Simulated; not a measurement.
# One shape, several levels: triplet AlHCl2

Aim: a comparison of 6 runs (U-r2SCAN0/STO-3G, U-revPBE/STO-3G, UBHLYP/STO-3G, UPBE/STO-3G, UBCCD(T)/STO-3G, UCCSDT(Q)/STO-3G) of triplet AlHCl2. 

The calculation is run with an electronic-structure code.

59 further runs of the same task are left out: 4 that didn't finish, 55 set aside as unsound or not needed.

### Step 1. Starting point

The species is AlHCl2 (4 atoms), meant as a triplet with charge 0. As SMILES of the parent species, `[H][Al]([Cl])[Cl]`. Geometry: a GFN2-xTB relaxation, a rough one for these elements and not checked as a minimum. That shape belongs to the parent species and isn't relaxed for this state.

Bond lengths: Al1–Cl2 2.022 Å, Al1–Cl3 2.023 Å, Al1–H4 1.522 Å. Angles: Cl2–Al1–Cl3 124.1°, Cl2–Al1–H4 118.0°, Cl3–Al1–H4 117.9°.

### Step 2. The energy at U-r2SCAN0/STO-3G (run 1)

in.yaml

```yaml
crystal:
  periodic: [false, false, false]
  atoms:
    - {symbol: Al, position_ang: [-0.047750, -0.080660, -0.000420]}
    - {symbol: Cl, position_ang: [1.971850, -0.182600, 0.014280]}
    - {symbol: Cl, position_ang: [-1.095680, 1.649890, -0.015830]}
    - {symbol: H, position_ang: [-0.828410, -1.386630, 0.001980]}
basis:
  gaussian:
    orbitals: STO-3G
magnetization:
  spin_polarized: true
  initial_magnetization: 2
hamiltonian:
  xc: {name: r2SCAN0}
accuracy: high
```

On the command line:

```
$ dft run in.yaml --threads 1 --pin off --max-ram 2610MiB --events-out events.jsonl --progress --plain --runs-dir runs
```

What it wrote:

```text
Warning: RAYON_NUM_THREADS=1 ignored (pool sized by the plan → 1); use --threads N
Functional definition: r2SCAN0
  name "r2SCAN0"
  parameter a = 0.25
  parameter k0 = 0.174
  parameter k1 = 0.065
  parameter a1 = 4.9479
  exchange = (1 - a)*r2scan_x(k0 = k0, k1 = k1, a1 = a1) + a*exact_x
  correlation = r2scan_c
504 factors; integrals over basis functions are off by at most 2.2e-8 eV
mean field evaluation 1: about -31299.3299 eV, gradient 1.4e1 eV
mean field evaluation 2: about -31298.9029 eV, gradient 1.5e1 eV
mean field evaluation 4: about -31301.4733 eV, gradient 7.1e-1 eV
mean field evaluation 8: about -31301.5105 eV, gradient 7.5e-2 eV
mean field evaluation 16: about -31302.1466 eV, gradient 1.3e-2 eV
mean field evaluation 32: about -31301.5507 eV, gradient 3.2e0 eV
mean field -31302.13649044 eV, -1150.3322986733 hartree, gradient 2.4e-8 eV, S^2 2.005081; 6 other end points of the search recorded, 0 dependent functions left out
reference -31302.13649094 eV, -1150.3322986918 hartree; 25, 23 occupied and 3, 5 virtual orbitals, 504 factors
Total energy: -31302.13649094 eV, -1150.3322986918 hartree
```

It took 11 s on 1 thread of Arm Neoverse V1, shared host; peak memory 0.27 GiB.

### Step 3. A single-point energy at U-revPBE/STO-3G (run 2)

input.yaml

```yaml
crystal:
  periodic: [false, false, false]
  atoms:
    - {symbol: Al, position_ang: [-0.047750, -0.080660, -0.000420]}
    - {symbol: Cl, position_ang: [1.971850, -0.182600, 0.014280]}
    - {symbol: Cl, position_ang: [-1.095680, 1.649890, -0.015830]}
    - {symbol: H, position_ang: [-0.828410, -1.386630, 0.001980]}
basis:
  gaussian: {orbitals: STO-3G}
accuracy: high
magnetization: {spin_polarized: true, initial_magnetization: 2}
hamiltonian: {xc: {name: revPBE}}
```

On the command line:

```
$ dft run input.yaml --threads 1 --pin off --max-ram 2610MiB --events-out events.jsonl --progress --plain --runs-dir runs
```

What it wrote:

```text
Warning: RAYON_NUM_THREADS=1 ignored (pool sized by the plan → 1); use --threads N
Functional definition: revPBE
  name "revPBE"
  parameter kappa = 1.245
  parameter beta = 0.06672455060314922
  exchange = pbe_x(kappa = kappa, mu = beta*pi^2/3)
  correlation = pbe_c(beta = beta)
504 factors; integrals over basis functions are off by at most 2.2e-8 eV
mean field evaluation 1: about -31293.1305 eV, gradient 1.6e1 eV
mean field evaluation 2: about -31289.1270 eV, gradient 2.8e1 eV
mean field evaluation 4: about -31293.3304 eV, gradient 1.2e1 eV
mean field evaluation 8: about -31296.5436 eV, gradient 3.0e-1 eV
mean field evaluation 16: about -31296.5320 eV, gradient 1.9e-3 eV
mean field evaluation 32: about -31294.7253 eV, gradient 6.9e0 eV
mean field evaluation 64: about -31295.9391 eV, gradient 3.0e0 eV
mean field -31296.53198142 eV, -1150.1263367660 hartree, gradient 3.2e-9 eV, S^2 2.001815; 8 other end points of the search recorded, 0 dependent functions left out
reference -31296.53198371 eV, -1150.1263368499 hartree; 25, 23 occupied and 3, 5 virtual orbitals, 504 factors
Total energy: -31296.53198371 eV, -1150.1263368499 hartree
```

It took 6.6 s on 1 thread of Arm Neoverse V1, shared host; peak memory 0.15 GiB.

### Step 4. A single-point energy at UBHLYP/STO-3G (run 3)

molecule.yaml

```yaml
crystal:
  periodic: [false, false, false]
  atoms:
    - {symbol: Al, position_ang: [-0.047750, -0.080660, -0.000420]}
    - {symbol: Cl, position_ang: [1.971850, -0.182600, 0.014280]}
    - {symbol: Cl, position_ang: [-1.095680, 1.649890, -0.015830]}
    - {symbol: H, position_ang: [-0.828410, -1.386630, 0.001980]}
basis:
  gaussian: {orbitals: STO-3G}
magnetization: {spin_polarized: true, initial_magnetization: 2}
hamiltonian: {xc: {name: BHLYP}}
accuracy: high
```

On the command line:

```
$ dft run molecule.yaml --threads 1 --pin off --max-ram 2610MiB --events-out events.jsonl --progress --plain --runs-dir runs
```

What it wrote:

```text
Warning: RAYON_NUM_THREADS=1 ignored (pool sized by the plan → 1); use --threads N
Functional definition: BHLYP
  name "BHLYP"
  parameter a = 0.5
  exchange = (1 - a)*b88_x + a*exact_x
  correlation = lyp_c
504 factors; integrals over basis functions are off by at most 2.2e-8 eV
mean field evaluation 1: about -31300.6046 eV, gradient 1.3e1 eV
mean field evaluation 2: about -31301.5740 eV, gradient 1.0e1 eV
mean field evaluation 4: about -31302.6226 eV, gradient 3.6e-1 eV
mean field evaluation 8: about -31302.6619 eV, gradient 2.7e-2 eV
mean field evaluation 16: about -31302.8639 eV, gradient 4.6e0 eV
mean field evaluation 32: about -31303.0888 eV, gradient 1.1e0 eV
mean field -31303.20086311 eV, -1150.3714136477 hartree, gradient 1.8e-8 eV, S^2 2.007045; 6 other end points of the search recorded, 0 dependent functions left out
reference -31303.20088263 eV, -1150.3714143650 hartree; 25, 23 occupied and 3, 5 virtual orbitals, 504 factors
Total energy: -31303.20088263 eV, -1150.3714143650 hartree
```

Run time: 4.5 s. Hardware: 1 thread of Arm Neoverse V1, shared host; peak memory 0.16 GiB.

Runs 4 to 5 aren't shown in full; the table further down has their settings and results.

### Step 5. The energy at UCCSDT(Q)/STO-3G (run 6)

in.yaml

```yaml
crystal:
  periodic: [false, false, false]
  atoms:
    - symbol: Al
      position_ang: [-0.047750, -0.080660, -0.000420]
    - symbol: Cl
      position_ang: [1.971850, -0.182600, 0.014280]
    - symbol: Cl
      position_ang: [-1.095680, 1.649890, -0.015830]
    - symbol: H
      position_ang: [-0.828410, -1.386630, 0.001980]
basis:
  gaussian: {orbitals: STO-3G}
accuracy: high
magnetization: {spin_polarized: true, initial_magnetization: 2}
correlation: {method: ccsdt_q, frozen_orbitals: {Al: 5, Cl: 5, H: 0}}
scf: {omitted_lower_state_checks: [cluster_reference, increment]}
```

On the command line:

```
$ dft run in.yaml --threads 1 --pin off --max-ram 2610MiB --events-out events.jsonl --progress --plain --runs-dir runs
```

What it wrote:

```text
Warning: RAYON_NUM_THREADS=1 ignored (pool sized by the plan → 1); use --threads N
[... 15 lines left out ...]
15 core orbitals not correlated: weight in the atoms' cores, before any rotation towards them, 0.999 or more for the frozen orbitals, at most 0.000 for the correlated occupied ones
[... 49 lines left out ...]
Total energy: -31256.25580266 eV, -1148.6462144965 hartree
Checks for a lower state left out: cluster_reference, increment
```

Wall time 2.3 s (1 thread of Arm Neoverse V1, shared host); peak memory 0.11 GiB.

### Step 6. All runs side by side

```csv
run,level,frozen core orbitals,energy (Eh),⟨S²⟩,wall time
1,U-r2SCAN0/STO-3G,–,-1150.332299,2.005,11 s
2,U-revPBE/STO-3G,–,-1150.126337,2.002,6.6 s
3,UBHLYP/STO-3G,–,-1150.371414,2.007,4.5 s
4,UPBE/STO-3G,–,-1149.795863,2.002,6.3 s
5,UBCCD(T)/STO-3G,15,-1148.645469,2.008,1.1 s
6,UCCSDT(Q)/STO-3G,15,-1148.646214,2.008,2.3 s
```

### Step 7. What came out

| quantity | value |
| --- | --- |
| run 6: total energy | -1148.64621 Eh |
| run 6: correlation energy (15 core orbitals frozen) | -45.2 mEh |
| run 6: ⟨S²⟩ of the reference determinant | 2.008 |
| run 6: T1 diagnostic | 0.048 |

**Reading.** Totals of different functionals can't be ranked against each other. In runs 1, 2, 3, 4, 5, 6 the basis is minimal, so the values are rough. All runs together took 31 s, the longest 11 s.
